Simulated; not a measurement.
Input (HF/def2-TZVP):

Input:
```yaml
crystal:
  periodic: [false, false, false]
  atoms:
    - {symbol: C, position_ang: [0.05421122, 0.70484056, 0.00025981]}
    - {symbol: N, position_ang: [0.04393301, -0.75753911, 0.00046505]}
    - {symbol: H, position_ang: [-0.93688026, 1.17928349, -0.00704903]}
    - {symbol: H, position_ang: [-0.44952413, -1.11274988, 0.81056760]}
    - {symbol: H, position_ang: [-0.43767370, -1.11306154, -0.81660260]}
    - {symbol: H, position_ang: [0.58924350, 1.06029739, 0.88241211]}
    - {symbol: H, position_ang: [0.60203622, 1.05996094, -0.87414231]}
basis:
  gaussian:
    orbitals: def2-TZVP
hamiltonian:
  xc: {name: HF}
relax: {f_tol: 0.003, max_steps: 100}
```

Output:

```
Functional definition: HF
integrals: 0.01 GiB planned
635 factors; their error is unknown
mean field: 0.12 GiB planned
mean field evaluation 1: about -2589.9137 eV, gradient 3.0e1 eV
mean field evaluation 2: about -2591.5056 eV, gradient 1.5e1 eV
mean field evaluation 4: about -2591.9660 eV, gradient 5.0e-1 eV
mean field evaluation 8: about -2591.9988 eV, gradient 3.6e-1 eV
mean field -2591.99900353 eV, -95.2542064598 hartree, gradient 2.2e-5 eV, S^2 0.000000; 0 other end points of the search recorded, 0 dependent functions left out
the calculation of the forces begins
reference -2591.99900353 eV, -95.2542064598 hartree; 9, 9 occupied and 83, 83 virtual orbitals, 635 factors
relax step   1: F+E_penalty+E_count = -2591.99900353 eV  Δ(F+E_penalty+E_count) = +0.000e0 eV  max|allowed force component| = 6.806e-1 eV/Å  Δτ_max = 0.0000 Å  (32 SCF iters, accepted)
these checks for a lower state are left out or cut short: starts, cluster_reference, orbital_swaps, neighbouring_geometries, increment
integrals: 0.01 GiB planned
635 factors; their error is unknown
mean field: 0.12 GiB planned
mean field evaluation 16: about -2591.9785 eV, gradient 1.2e0 eV
mean field -2592.01408279 eV, -95.2547606125 hartree, gradient 2.4e-5 eV, S^2 0.000000; 0 other end points of the search recorded, 0 dependent functions left out
the calculation of the forces begins
reference -2592.01408279 eV, -95.2547606125 hartree; 9, 9 occupied and 83, 83 virtual orbitals, 635 factors
relax step   2: F+E_penalty+E_count = -2592.01408279 eV  Δ(F+E_penalty+E_count) = -1.508e-2 eV  max|allowed force component| = 2.114e-1 eV/Å  Δτ_max = 0.0153 Å  (30 SCF iters, accepted)
these checks for a lower state are left out or cut short: starts, cluster_reference, orbital_swaps, neighbouring_geometries, increment
integrals: 0.01 GiB planned
635 factors; their error is unknown
mean field: 0.12 GiB planned
mean field -2592.01526476 eV, -95.2548040490 hartree, gradient 2.4e-5 eV, S^2 0.000000; 0 other end points of the search recorded, 0 dependent functions left out
the calculation of the forces begins
reference -2592.01526476 eV, -95.2548040490 hartree; 9, 9 occupied and 83, 83 virtual orbitals, 635 factors
relax step   3: F+E_penalty+E_count = -2592.01526476 eV  Δ(F+E_penalty+E_count) = -1.182e-3 eV  max|allowed force component| = 3.855e-2 eV/Å  Δτ_max = 0.0043 Å  (31 SCF iters, accepted)
these checks for a lower state are left out or cut short: starts, cluster_reference, orbital_swaps, neighbouring_geometries, increment
integrals: 0.01 GiB planned
635 factors; their error is unknown
mean field: 0.12 GiB planned
mean field evaluation 32: about -2592.0152 eV, gradient 3.6e-1 eV
mean field -2592.01534653 eV, -95.2548070539 hartree, gradient 2.4e-5 eV, S^2 0.000000; 0 other end points of the search recorded, 0 dependent functions left out
the calculation of the forces begins
reference -2592.01534653 eV, -95.2548070539 hartree; 9, 9 occupied and 83, 83 virtual orbitals, 635 factors
relax step   4: F+E_penalty+E_count = -2592.01534653 eV  Δ(F+E_penalty+E_count) = -8.177e-5 eV  max|allowed force component| = 3.070e-2 eV/Å  Δτ_max = 0.0047 Å  (29 SCF iters, accepted)
these checks for a lower state are left out or cut short: starts, cluster_reference, orbital_swaps, neighbouring_geometries, increment
integrals: 0.01 GiB planned
635 factors; their error is unknown
mean field: 0.12 GiB planned
mean field -2592.01540093 eV, -95.2548090531 hartree, gradient 2.4e-5 eV, S^2 0.000000; 0 other end points of the search recorded, 0 dependent functions left out
the calculation of the forces begins
reference -2592.01540093 eV, -95.2548090531 hartree; 9, 9 occupied and 83, 83 virtual orbitals, 635 factors
relax step   5: F+E_penalty+E_count = -2592.01540093 eV  Δ(F+E_penalty+E_count) = -5.440e-5 eV  max|allowed force component| = 5.859e-3 eV/Å  Δτ_max = 0.0013 Å  (31 SCF iters, accepted)
these checks for a lower state are left out or cut short: starts, cluster_reference, orbital_swaps, neighbouring_geometries, increment
integrals: 0.01 GiB planned
635 factors; their error is unknown
mean field: 0.12 GiB planned
mean field -2592.01540234 eV, -95.2548091049 hartree, gradient 2.4e-5 eV, S^2 0.000000; 0 other end points of the search recorded, 0 dependent functions left out
the calculation of the forces begins
reference -2592.01540234 eV, -95.2548091049 hartree; 9, 9 occupied and 83, 83 virtual orbitals, 635 factors
relax step   6: F+E_penalty+E_count = -2592.01540234 eV  Δ(F+E_penalty+E_count) = -1.410e-6 eV  max|allowed force component| = 2.070e-3 eV/Å  Δτ_max = 0.0003 Å  (30 SCF iters, accepted)
integrals: 0.01 GiB planned
635 factors; their error is unknown
mean field: 0.12 GiB planned
mean field evaluation 64: about -2592.0152 eV, gradient 3.7e-1 eV
mean field -2592.01540234 eV, -95.2548091049 hartree, gradient 2.4e-5 eV, S^2 0.000000; 1 other end points of the search recorded, 0 dependent functions left out
the calculation of the forces begins
reference -2592.01540234 eV, -95.2548091049 hartree; 9, 9 occupied and 83, 83 virtual orbitals, 635 factors
Total energy: -2592.01540234 eV, -95.2548091049 hartree
Atom 0 at     0.055034     0.701977     0.000266 Å, force    -0.000420    -0.000332    -0.000003 eV/Å
Atom 1 at     0.033966    -0.749245     0.000391 Å, force     0.000775     0.002070     0.000005 eV/Å
Atom 2 at    -0.929868     1.167916    -0.006996 Å, force    -0.000127    -0.000384    -0.000001 eV/Å
Atom 3 at    -0.444061    -1.103528     0.801880 Å, force    -0.000198     0.000016     0.000394 eV/Å
Atom 4 at    -0.432338    -1.103836    -0.807840 Å, force    -0.000192     0.000016    -0.000397 eV/Å
Atom 5 at     0.584948     1.054041     0.877137 Å, force     0.000079    -0.000693     0.000214 eV/Å
Atom 6 at     0.597665     1.053706    -0.868928 Å, force     0.000083    -0.000693    -0.000213 eV/Å
Dipole moment:    -0.278400     0.075173    -0.002042 e Å
```
